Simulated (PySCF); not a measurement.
# [BF2]+ (SMILES F[B+]F): levels of theory compared

We compute a comparison of 3 runs (SVWN5/STO-3G, CCSDTQ/STO-3G, NEVPT2(2,2)/STO-3G) of [BF2]+. 

The results are computed with PySCF 2.14.0.

7 further runs of the same task are left out: 7 set aside as unsound or not needed.

### Step 1. The system as given

[BF2]+ has 3 atoms, charge +1, and is taken as a singlet. As SMILES, `F[B+]F`. Geometry: relaxed at GFN2-xTB.

Bond lengths: F1–B2 1.219 Å, B2–F3 1.219 Å. Angles: F1–B2–F3 179.9°.

### Step 2. The energy at SVWN5/STO-3G (run 1)

input.xyz

```xyz
3

F      0.327370     1.133870     0.305680
B      0.000740    -0.000320     0.000370
F     -0.328120    -1.133550    -0.306050
```

job.py

```python
# F[B+]F
from pyscf import gto, dft

mol = gto.Mole()
mol.atom = 'input.xyz'
mol.verbose = 3
mol.max_memory = 1860
mol.basis = 'sto-3g'
mol.charge = 1
mol.build()

mf = dft.RKS(mol)
mf.xc = 'svwn'
mf.conv_tol = 1e-10
mf.grids.level = 5
mf.kernel()
if not mf.converged:
    mf = mf.newton().run(mf.mo_coeff, mf.mo_occ)

etot = mf.e_tot
print(f'total energy: {etot:.8f} hartree')
```

Run with:

```bash
$ OMP_NUM_THREADS=1 python job.py
```

Output:

```text
converged SCF energy = -219.574222064208
total energy: -219.57422206 hartree
```

Run time: 1.3 s. Hardware: 1 thread of Intel Xeon Platinum 8488C (Sapphire Rapids), shared host; peak memory 0.14 GiB.

### Step 3. The energy at CCSDTQ/STO-3G (run 2)

run.py

```python
from pyscf import gto, cc

molecule = gto.M(
    atom=[
    ('F', (0.327370, 1.133870, 0.305680)),
    ('B', (0.000740, -0.000320, 0.000370)),
    ('F', (-0.328120, -1.133550, -0.306050)),
],
    basis='sto-3g',
    max_memory=1860,
    spin=0,
    verbose=3,
    charge=1,
)

calc0 = molecule.RHF()
calc0.conv_tol = 1e-10
calc0.kernel()
if not calc0.converged:
    calc0 = calc0.newton().run(calc0.mo_coeff, calc0.mo_occ)

mycc = cc.CCSDTQ(calc0, frozen=3)
mycc.kernel()
e_final = mycc.e_tot
print(f'total energy: {e_final:.8f} hartree')
```

Run with:

```bash
$ OMP_NUM_THREADS=1 python run.py
```

Output:

```text
converged SCF energy = -220.272137983078
_make_eris_incore_RCCSDTQ
RCCSDTQ converged
E(RCCSDTQ) = -220.3989407196267   E_corr = -0.126802736548919
E_corr(same-spin) = -0.0317838449371615
E_corr(oppo-spin) = -0.0950188916117575
total energy: -220.39894072 hartree
```

It took 11 s on 1 thread of Intel Xeon Platinum 8488C (Sapphire Rapids), shared host; peak memory 0.14 GiB.

### Step 4. The energy at NEVPT2(2,2)/STO-3G (run 3)

job.py

```python
import numpy
from pyscf import gto, scf, mp, mcscf, mrpt

mol = gto.M(
    atom='''
F        0.327370       1.133870       0.305680
B        0.000740      -0.000320       0.000370
F       -0.328120      -1.133550      -0.306050
''',
    spin=0,
    max_memory=1860,
    verbose=3,
    basis='sto-3g',
    charge=1,
)

mf = scf.RHF(mol)
mf.conv_tol = 1e-10
mf.kernel()
if not mf.converged:
    mf = mf.newton().run(mf.mo_coeff, mf.mo_occ)

pt = mp.MP2(scf.addons.convert_to_uhf(mf)).run()
noons, natorbs = mcscf.addons.make_natural_orbitals(pt)
print('natural occupations', numpy.round(noons[:40], 4))
cas = mcscf.CASSCF(mf, 2, 2)
cas.fix_spin_(ss=0.0)
cas.natorb = True
cas.kernel(natorbs)
e_pt2 = mrpt.NEVPT(cas).kernel()
e_tot = cas.e_tot + e_pt2
print('E = %.10f Eh' % e_tot)
```

Run with:

```bash
$ OMP_NUM_THREADS=1 python job.py
```

Output:

```text
converged SCF energy = -220.272137983078
E(UMP2) = -220.379492456128  E_corr = -0.107354473050419
E(SCS-UMP2) = -220.37636113632  E_corr = -0.104223153241735
natural occupations [2.     2.     2.     1.9993 1.9991 1.9868 1.9868 1.9862 1.9832 1.9811
 1.9811 0.0323 0.0323 0.0224 0.0096]
CASSCF energy = -220.279038838773
CASCI E = -220.279038838773  E(CI) = -2.44434457343439  S^2 = 0.0000000
Sr    (-1)',   E = -0.00000000075737
Si    (+1)',   E = -0.00000000025511
Sijrs (0)  ,   E = -0.05078368863623
Sijr  (+1) ,   E = -0.02077564019898
Srsi  (-1) ,   E = -0.00027105596848
Srs   (-2) ,   E = -0.00009588503052
Sij   (+2) ,   E = -0.00242767773325
Sir   (0)' ,   E = -0.02674994199468
Nevpt2 Energy = -0.101103890574633
E = -220.3801427293 Eh
```

Wall time 0.69 s (1 thread of Intel Xeon Platinum 8488C (Sapphire Rapids), shared host); peak memory 0.12 GiB.

### Step 5. The series

| run | level | integration grid | frozen core orbitals | energy (Eh) | HOMO energy (eV) | LUMO energy (eV) | HOMO–LUMO gap (eV) | wall time |
| --- | --- | --- | --- | --- | --- | --- | --- | --- |
| 1 | SVWN5/STO-3G | 5 | – | -219.574222 | -17.85 | -7.83 | 10.02 | 1.3 s |
| 2 | CCSDTQ/STO-3G | – | 3 | -220.398941 | -24.98 | -1.62 | 23.35 | 11 s |
| 3 | NEVPT2(2,2)/STO-3G | – | – | -220.380143 | -24.98 | -1.62 | 23.35 | 0.69 s |

### Step 6. What came out

```
                                    quantity          value
                         run 3: total energy  -220.38014 Eh
  run 3: HOMO energy (Hartree–Fock orbitals)      -24.98 eV
  run 3: LUMO energy (Hartree–Fock orbitals)       -1.62 eV
run 3: HOMO–LUMO gap (Hartree–Fock orbitals)       23.35 eV
```

In runs 1, 2, 3 the basis is minimal, so the values are rough. All runs together took 13 s, the longest 11 s.
